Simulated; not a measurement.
A first try at an active-space calculation of H3OPSi, SMILES O1[SiH2]P1, using the program through its Python package.

`h3opsi.py`:
```python
import dft as az
from ase import Atoms


def main() -> None:
    atoms = Atoms(["O", "Si", "P", "H", "H", "H"], positions=[
        [0.7262, -0.8927, 0.1968],
        [-0.3905, 0.0361, -0.6799],
        [-0.1264, -0.3442, 1.4702],
        [-1.1809, -0.8555, -1.4761],
        [0.3188, 1.1815, -1.3181],
        [0.6948, 0.8107, 1.7609],
    ])
    system = az.Crystal.molecule_from_ase(atoms)

    job = (
        system.calculation()
        .basis(gaussian="cc-pVDZ")
        .kpoints(2, 2, 2)
        .correlation(active_electrons=4, active_orbitals=4)
    )
    for method in ["sc_nevpt2"]:
        report = (job if method is None else job.correlation(method)).run(threads=1, pin="off").report
        space = report["configurations"]
        state = space["states"][0]
        print(method or "casscf", f"total {report['free_energy_ev'] / 27.211386246:.6f} Ha, active-space state {state['energy']['hartree']:.6f} Ha, mean field {report['reference_energy_ev'] / 27.211386246:.6f} Ha")
        print("  determinants", state["n_determinants"], " natural occupations", [round(n, 3) for n in space["natural_occupations"]])
    print("effectively unpaired electrons, sum of min(n, 2 - n):", round(sum(min(n, 2 - n) for n in space["natural_occupations"]), 3))


if __name__ == "__main__":
    main()
```

```console
$ python h3opsi.py
Traceback (most recent call last):
  File "h3opsi.py", line 32, in <module>
    main()
    ~~~~^^
  File "h3opsi.py", line 23, in main
    report = (job if method is None else job.correlation(method)).run(threads=1, pin="off").report
             ~~~~~~~~~~~~~~~~~~~~~~~~~~~~~~~~~~~~~~~~~~~~~~~~~~~~~~~~^^^^^^^^^^^^^^^^^^^^^^
  ...
dft.RefusalError: invalid value for `basis.gaussian`: such a run doesn't read kpoints; remove what it names
```
(Library frames cut from the traceback.)

What is wrong, and how is it mended?

The fault: a molecule in a Gaussian basis takes no k-points. The correction:

```diff
--- before
+++ after
@@ -18,3 +18,2 @@
         .basis(gaussian="cc-pVDZ")
-        .kpoints(2, 2, 2)
         .correlation(active_electrons=4, active_orbitals=4)
```

The mended script runs so:

```console
$ python h3opsi.py
RunWarning: the results are in doubt because another end's mean lies 0.578 eV lower, and its corrected mean 0.384 eV higher
sc_nevpt2 total -706.644306 Ha, active-space state -706.280118 Ha, mean field -706.250445 Ha
  determinants 36  natural occupations [1.978, 1.945, 0.058, 0.019]
effectively unpaired electrons, sum of min(n, 2 - n): 0.154
```
(Warnings from the package without file and line.)

What to keep in mind:
- Total energies depend on the basis set; only differences at equal settings carry meaning.
- The geometry is a force-field or estimated start, not a minimum of this method, and the basis set is short of its limit. The active space starts as a window about the frontier orbitals and is then optimised, not chosen by chemistry.
- A lower CASSCF solution was found and passed over, so the printed active-space state isn't the lowest.
- Run time: 6.5 s on 1 thread of Arm Neoverse V1, on a shared host, peak memory 0.19 GiB.

(Lines on the test bed's own set-up are left out of the output.)
